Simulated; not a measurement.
Input file for the program: R-wB97M-V/def2-TZVPPD on H2S (SMILES S) with ghost functions. Files ending in .json are basis or fitting sets from the Basis Set Exchange.

Input:
```yaml
crystal:
  periodic: [false, false, false]
  atoms:
    - {symbol: S, position_ang: [0.30147235, -0.70276276, 2.77094753]}
    - {symbol: H, position_ang: [-1.00857734, -0.49894135, 2.98969856]}
    - {symbol: H, position_ang: [0.61025339, 0.57805279, 3.03505581]}
basis:
  gaussian:
    orbitals: def2-TZVPPD.json
    ghost_atoms:
      - {symbol: F, position_ang: [0.00360347, -0.14085454, -0.34291483]}
      - {symbol: H, position_ang: [0.12754265, -0.35383949, 0.56339649]}
hamiltonian:
  xc: {name: wB97M-V}
scf: {lower_state_search: off}
```

The log:

```
WARN dft: RAYON_NUM_THREADS=1 ignored (pool sized by the plan → 1); use --threads N
Functional definition: wB97M-V
these checks for a lower state are left out or cut short: stability, starts, cluster_reference, orbital_swaps, neighbouring_geometries, increment
integrals: 0.06 GiB planned
680 factors; their error is unknown
integrals: 0.09 GiB planned
187 factors; integrals over basis functions are off by at most 4.0e-5 eV
mean field: 0.53 GiB planned
mean field evaluation 1: about -10867.1513 eV, gradient 1.0e1 eV
mean field evaluation 2: about -10867.4430 eV, gradient 6.9e0 eV
mean field evaluation 4: about -10867.5349 eV, gradient 2.0e-1 eV
mean field evaluation 8: about -10867.5473 eV, gradient 1.1e-2 eV
mean field evaluation 16: about -10867.5473 eV, gradient 3.4e-6 eV
mean field -10867.54725945 eV, -399.3749954969 hartree, gradient 3.4e-6 eV, S^2 0.000000; 0 other end points of the search recorded, 0 dependent functions left out
reference -10867.54733176 eV, -399.3749981539 hartree; 9, 9 occupied and 133, 133 virtual orbitals, 680 factors
Total energy: -10867.54733176 eV, -399.3749981539 hartree
Checks for a lower state left out: stability, starts, cluster_reference, orbital_swaps, neighbouring_geometries, increment
```

The run converged.

Cost: around 5 core-seconds (rough).
